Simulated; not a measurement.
Results of PBE-D3(BJ) (PAW) for Se (R-3, No. 148).

Settings: plane-wave cutoff 500 eV, scalar-relativistic PAW data made under PBE.

Computed at the level's own relaxed cell.

**Question.** Estimate the equilibrium volume per atom, equilibrium lattice constant a and c axis length that the calculation returns.

**Answer.** 
- equilibrium volume per atom: 25.17 Å³/atom
- equilibrium lattice constant a: 10.866 Å
- c axis length: 4.432 Å

Note: the volume lies 8 % below that of the published cell.

Computed values are for the static lattice.

The program is a code for electronic structure.
